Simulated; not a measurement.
C2H2FO (charge +1), SMILES [O+]#CCF: vertical energies of changing the electron count, run with an electronic-structure code through its Python package.

The script, `ip.py`:
```python
"""Vertical ionisation energy of C2H2FO(+)."""

from dataclasses import dataclass

import dft as az


@dataclass
class Settings:
    basis: str = "def2-SVPD"
    xc: str = "b3lyp"


opts = Settings()


def total_energy(molecule, charge=0, unpaired=0):
    calc = (
        molecule.calculation()
        .basis(gaussian=opts.basis)
        .functional(opts.xc)
    )
    if charge:
        calc = calc.charge(charge)
    if unpaired:
        calc = calc.spin("collinear", total=unpaired)
    report = calc.run(threads=1, pin="off").report
    if report["published_state_doubts"]:
        print("  doubts:", report["published_state_doubts"])
    return report["free_energy_ev"]

GEOMETRY = """
O     2.11470    0.07550   -0.00770
C     0.98830    0.01270   -0.00120
C    -0.47250   -0.06890    0.00730
F    -1.00560    1.19840   -0.12830
H    -0.81260   -0.51250    0.96560
H    -0.81230   -0.70510   -0.83570
"""


def main() -> None:
    system = az.Crystal.molecule()
    for line in GEOMETRY.strip().splitlines():
        symbol, *xyz = line.split()
        system = system.atom(symbol, [float(v) for v in xyz])

    # total-energy differences at one geometry
    parent = total_energy(system, 1, 0)
    cation = total_energy(system, 2, 1)
    print(f"E(N)   = {parent:.5f} eV")
    print(f"E(N-1) = {cation:.5f} eV  (1 unpaired)")
    print(f"vertical ionisation energy {cation - parent:.3f} eV")


if __name__ == "__main__":
    main()
```

What does it cost to change the electron count at this fixed geometry?

At this unrelaxed geometry removing an electron costs 20.46 eV.

The output:

```console
$ python ip.py
E(N)   = -6855.53539 eV
E(N-1) = -6835.07563 eV  (1 unpaired)
vertical ionisation energy 20.460 eV
```

Reading the output:
- Total energies depend on the basis set; only differences at equal settings carry meaning.
- The geometry is a force-field or estimated start, not a minimum of this method, and the basis set is short of its limit. All parts are taken at fixed geometry, without zero-point energy. At an unrelaxed start these energies can be a whole eV from those at the minimum, and a small affinity can change sign.
- b3lyp holds the VWN-RPA fit, as in Gaussian; the form of ORCA and Turbomole is b3lyp5.
- Run time: 8.6 s on 1 thread of Arm Neoverse V1, on a shared host, peak memory 0.25 GiB.
